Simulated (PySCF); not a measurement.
Consider `C=C=C=O` (C3H2O). Non-hydrogen atoms are numbered in `[CH2:1]=[C:2]=[C:3]=[O:4]`.

These are calculated values, ωB97X-D3(BJ)/ma-def2-TZVP in PySCF (grid level 2) at geometries from PBE0-D3(BJ)/def2-SVP. The prefix ma- adds one diffuse s and one diffuse p function on all atoms but H. Zero-point and thermal terms (298.15 K, 1 bar) come from unscaled PBE0-D3(BJ)/def2-SVP harmonic frequencies, with soft modes damped to free rotors in the entropy.

(1) What are the vertical and the adiabatic ionisation energy for forming the radical cation?

(2) Where does the unpaired spin of the relaxed radical cation sit?

(3) What oxidation potential follows in dichloromethane (IEF-PCM), given that Fc+/Fc comes at 4.70 V absolute with this functional and basis?

(4) How far is −ε(HOMO) from the vertical value by ΔSCF?

Results:

(1) 9.17 eV vertical and 8.99 eV adiabatic, the latter with zero-point energy.

(2) C2 (alkene carbon) 0.68, O4 (carbonyl oxygen) 0.31, C1 (alkene carbon) -0.10 (intrinsic atomic orbital populations).

(3) In the gas phase ΔG of oxidation is 8.995 eV, and solvation is -10.8 kJ/mol for the parent and -239.4 kJ/mol for the product, so the absolute potential is 6.62 V, or 1.92 V against Fc+/Fc. Fc+/Fc in dichloromethane, 4.70 V, is ωB97X-D3(BJ)/ma-def2-TZVP on PBE0-D3(BJ)/def2-SVP structures with GFN2-xTB thermal terms. Benchmark calculations put it near 5.0 V in acetonitrile and DMSO, so it is about 0.3 V low, and the value against it can read up to that much too high. The solvent is electrostatics only, on gas-phase structures; the absolute scale refers to an electron at rest in vacuum.

(4) −ε(HOMO) = 9.14 eV, which is 0.03 eV below the ΔSCF value.

Run time: the PySCF run behind this (6 atoms in its input) took 1.8 min (wall time) on one thread of Arm Neoverse V1, with a peak memory of 0.58 GiB. The host was shared with other jobs, which can slow a run.
